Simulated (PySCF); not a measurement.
Spectrum to structure. Method used: PySCF, TDDFT B3LYP/def2-SVPD, vertical, gas phase, core orbitals frozen in the response. Geometries: PBE0-D3(BJ)/def2-SVP, one conformer each.

| state | E (eV) | λ (nm) | f |
| --- | --- | --- | --- |
| S1 | 5.28 | 235.0 | 0.012 |
| S2 | 5.66 | 219.2 | 0.0012 |
| S3 | 5.85 | 211.9 | 0.0086 |
| S4 | 6.02 | 205.8 | 0.0054 |
| S5 | 6.11 | 202.9 | 0.036 |
| S6 | 6.40 | 193.8 | 0.019 |
| S7 | 6.55 | 189.2 | 0.015 |
| S8 | 6.85 | 181.0 | 0.016 |
| S9 | 6.89 | 180.0 | 0.028 |
| S10 | 7.06 | 175.7 | 0.011 |

Triplets computed (Tamm–Dancoff): 5.14, 5.48, 5.78, 5.95 eV.

Question: Which structure fits?
A. `[C@@H](C)(NC)CN`
B. `c1cncnn1`
C. `C[C@H](N)CCN`
D. `CC[C@H](N)CN`
E. `CNCCNC`

Answer: E. Its S1 lies at 5.28 eV; the nearest of the others has S1 at 5.62 eV. S1 is HOMO→LUMO (92%). Löwdin shares by element: HOMO nitrogen 56%, carbon 17% or more (atoms not listed hold the other 26%); LUMO carbon 38% or more, hydrogen 9% or more (atoms not listed hold the other 53%). At the same level the other candidates give, for their lowest levels:
- `CN[C@@H](C)CN`: 5.62 eV (f 0.001); 6.04 eV (f 0.002); 6.25 eV (f 0.015); 6.40 eV (f 0.007); 6.52 eV (f 0.002); T1 5.48 eV; HOMO -6.14, LUMO 0.42 eV
- `CC[C@H](N)CN`: 5.84 eV (f 0.003); 6.26 eV (f 0.037); 6.57 eV (f 0.005); 6.60 eV (f 0.015); 6.96 eV (f 0.003); T1 5.64 eV; HOMO -6.42, LUMO 0.36 eV
- `C[C@H](N)CCN`: 6.08 eV (f 0.007); 6.14 eV (f 0.038); 6.58 eV (f 0.004); 6.67 eV (f 0.003); 6.96 eV (f 0.002); T1 5.82 eV; HOMO -6.67, LUMO 0.42 eV
- `c1cnncn1`: 2.97 eV (f 0.004); 3.73 eV (f 0.000); 5.23 eV (f 0.000); 5.60 eV (f 0.000); 5.75 eV (f 0.069); T1 2.28 eV; HOMO -6.86, LUMO -2.50 eV

Conformer computed: `[CH3:1][NH:2][CH2:3][CH2:4][NH:5][CH3:6]`: C1–N2–C3–C4 179°, N2–C3–C4–N5 66°, C3–C4–N5–C6 -74°.

Time and hardware: 5 timed runs behind this (TDDFT B3LYP/def2-SVPD; inputs of 9 to 18 atoms) took 65 s to 2.5 min of wall time each (median 77 s), on one thread of Arm Neoverse N1 (where recorded). Some hosts were shared with other jobs, which can slow a run.
